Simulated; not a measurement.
Input (CCSD(T)/STO-3G):

Input:
```yaml
crystal:
  periodic: [false, false, false]
  atoms:
    - {symbol: C, position_ang: [-0.10644814, 0.00012443, 0.65826033]}
    - {symbol: C, position_ang: [-0.01250920, 1.23540580, -0.20866068]}
    - {symbol: C, position_ang: [-0.01309094, -1.23546271, -0.20828770]}
    - {symbol: H, position_ang: [0.75140505, 0.00002762, 1.35496915]}
    - {symbol: H, position_ang: [0.06818934, 2.15573248, 0.38660255]}
    - {symbol: H, position_ang: [0.06717427, -2.15564754, 0.38725335]}
    - {symbol: H, position_ang: [0.85621810, 1.26051106, -0.94069973]}
    - {symbol: H, position_ang: [-0.90284048, 1.36033553, -0.84804432]}
    - {symbol: H, position_ang: [-0.90348099, -1.36016621, -0.84763366]}
    - {symbol: H, position_ang: [0.85562439, -1.26119803, -0.94031908]}
basis:
  gaussian:
    orbitals: STO-3G
total_charge: -1
magnetization: {spin_polarized: false}
correlation: {method: ccsd_t, electrons: outside_noble_gas}
```

Output:

```
WARN dft: RAYON_NUM_THREADS=4 ignored (pool sized by the plan → 4); use --threads N
Functional definition: HF
integrals: 0.00 GiB planned
305 factors; integrals over basis functions are off by at most 3.8e-5 eV
mean field: 0.05 GiB planned
mean field evaluation 1: about -3155.3369 eV, gradient 1.9e1 eV
mean field evaluation 2: about -3155.5471 eV, gradient 1.9e1 eV
mean field evaluation 4: about -3156.9174 eV, gradient 1.5e0 eV
mean field evaluation 8: about -3156.9284 eV, gradient 5.2e-6 eV
mean field evaluation 16: about -3156.7312 eV, gradient 2.6e-2 eV
mean field -3156.92836923 eV, -116.0149777264 hartree, gradient 5.8e-7 eV, S^2 0.000000; 0 other end points of the search recorded, 0 dependent functions left out
3 core orbitals not correlated
reference -3156.92836923 eV, -116.0149777264 hartree; 10, 10 occupied and 9, 9 virtual orbitals, 305 factors
second order -3.96262943 eV of doubles, -0.00000000 eV of singles
coupled cluster: 0.05 GiB planned
cycle   1  -4.88212559 eV  change   -9.2e-1 eV  update   6.9e-2
cycle   2  -5.31466919 eV  change   -4.3e-1 eV  update   2.6e-2
cycle   3  -5.34015903 eV  change   -2.5e-2 eV  update   5.0e-3
cycle   4  -5.34354761 eV  change   -3.4e-3 eV  update   1.7e-3
cycle   5  -5.34341454 eV  change    1.3e-4 eV  update   3.9e-4
cycle   6  -5.34331095 eV  change    1.0e-4 eV  update   8.5e-5
cycle   7  -5.34323724 eV  change    7.4e-5 eV  update   2.9e-5
cycle   8  -5.34323533 eV  change    1.9e-6 eV  update   7.1e-6
perturbative correction -0.03947532 eV, -0.0014506911 hartree
Total energy: -3162.31107988 eV, -116.2127886941 hartree
```
